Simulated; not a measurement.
Two structures of C2H4O3, singlet, reached by relaxing down either side of one saddle point (PBE0-D4/def2-TZVP). Energies are electronic, without zero-point energy. Program: an electronic-structure code. Basis: def2-TZVPP and def2-QZVPP. Cores are frozen in the correlated methods. Extrapolation: Hartree–Fock as exp(−7.88 √X), correlation as X^−2.97. First:

| atom | x (Å) | y (Å) | z (Å) |
| --- | --- | --- | --- |
| H1 | -0.3134 | -1.7835 | -1.4474 |
| O2 | 0.0423 | -1.1472 | -0.8153 |
| C3 | -0.9346 | -0.2418 | -0.6196 |
| O4 | -0.5858 | 0.7063 | 0.2364 |
| C5 | 0.7091 | 0.6784 | 0.8306 |
| O6 | -2.0034 | -0.2783 | -1.1536 |
| H7 | 1.4887 | 0.7504 | 0.0714 |
| H8 | 0.8516 | -0.2318 | 1.4141 |
| H9 | 0.7452 | 1.5476 | 1.4834 |

Second:

H1  (-1.616, -1.384, -1.774)
O2  (0.429, -1.294, -0.741)
C3  (-0.476, -0.517, -0.602)
O4  (-0.479, 0.553, 0.177)
C5  (0.730, 0.762, 0.901)
O6  (-1.658, -0.596, -1.219)
H7  (1.568, 0.895, 0.217)
H8  (0.934, -0.085, 1.557)
H9  (0.568, 1.665, 1.485)
(Å)

(1) Which bonds change from the first to the second?

(2) Give the saddle point's structure and its height above each. (Judge from chemistry; the value comes from the calculation.)

No T1 diagnostic of these runs exceeds 0.016.

## Answers

(1) C₂H₄O₃ (COC(=O)O) → C₂H₄O₃ (COC(=O)O); bonds formed: H1–O6; bonds broken: H1–O2.

(2) The calculation gives: 34.99 kcal/mol above the first and 38.45 kcal/mol above the second (CCSD(T) at an estimated basis limit (MP2 extrapolated from triple and quadruple zeta, plus CCSD(T) − MP2 in triple zeta)).
```csv
atom,x (Å),y (Å),z (Å)
H1,-0.9221,-1.4812,-1.5140
O2,0.1482,-1.2578,-0.8411
C3,-0.7137,-0.3510,-0.5940
O4,-0.5457,0.6516,0.2141
C5,0.7257,0.7233,0.8702
O6,-1.7821,-0.5431,-1.2433
H7,1.5234,0.8197,0.1340
H8,0.8881,-0.1691,1.4742
H9,0.6780,1.6078,1.4999
```

For scale, one of the runs: CCSD(T)/def2-TZVPP, 211 basis functions (an equivalent command: `dft run in.yaml --threads 4`). The run took 93 s on 4 CPU threads (shared host), with 3.3 GiB of host memory at its peak.
